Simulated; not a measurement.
The input, for the program:

```yaml
crystal:
  periodic: [false, false, false]
  atoms:
    - {symbol: Ga, position_ang: [0.000000, -0.326022, 0.000000]}
    - {symbol: F, position_ang: [0.000000, 0.647642, -1.442529]}
    - {symbol: F, position_ang: [0.000000, 0.647642, 1.442529]}
    - {symbol: H, position_ang: [0.000000, -1.862321, 0.000000]}
basis:
  gaussian: {orbitals: cc-pVTZ}
total_charge: 1
magnetization: {spin_polarized: false, initial_magnetization: 1}
correlation: {method: ccsdt_q, electrons: outside_noble_gas}
```

```sh
$ dft run in.yaml --threads 2 --pin off --events-out ev --progress --plain --max-ram 24576MiB --backend cuda --devices 0, --max-vram 18GiB
```

**Question.** Roughly how long does this take on 2 threads of AMD EPYC 7R13 with a shared H100 80 GB, shared host, and how much host memory?

**Answer.** 6.6 min wall and 2.5 GiB.

```
1456 factors; integrals over basis functions are off by at most 2.1e-7 eV
mean field evaluation 1: about -57742.4906 eV, gradient 8.0e1 eV
mean field evaluation 2: about -57742.4951 eV, gradient 8.0e1 eV
mean field evaluation 4: about -57753.3009 eV, gradient 1.6e1 eV
mean field evaluation 8: about -57754.0829 eV, gradient 3.2e-1 eV
mean field evaluation 16: about -57737.2704 eV, gradient 9.6e1 eV
mean field evaluation 32: about -57752.3686 eV, gradient 3.6e0 eV
mean field evaluation 64: about -57754.4454 eV, gradient 2.2e-6 eV
mean field evaluation 96: about -57754.4145 eV, gradient 2.6e0 eV
mean field evaluation 128: about -57754.2410 eV, gradient 5.5e-3 eV
mean field evaluation 160: about -57754.0820 eV, gradient 6.7e-1 eV
...
cycle  18  -16.37383811 eV  change    9.8e-5 eV  update   3.8e-5
cycle  19  -16.37376886 eV  change    6.9e-5 eV  update   1.9e-5
cycle  20  -16.37377998 eV  change   -1.1e-5 eV  update   1.2e-5
cycle  21  -16.37377370 eV  change    6.3e-6 eV  update   7.4e-6
cycle  22  -16.37377327 eV  change    4.3e-7 eV  update   4.4e-6
cycle  23  -16.37377648 eV  change   -3.2e-6 eV  update   3.2e-6
cycle  24  -16.37377786 eV  change   -1.4e-6 eV  update   2.3e-6
cycle  25  -16.37377603 eV  change    1.8e-6 eV  update   1.3e-6
cycle  26  -16.37377429 eV  change    1.7e-6 eV  update   8.2e-7
cycle  27  -16.37377307 eV  change    1.2e-6 eV  update   4.1e-7
perturbative correction -0.01344631 eV, -0.0004941426 hartree
Total energy: -57770.46916017 eV, -2123.0255834057 hartree
```
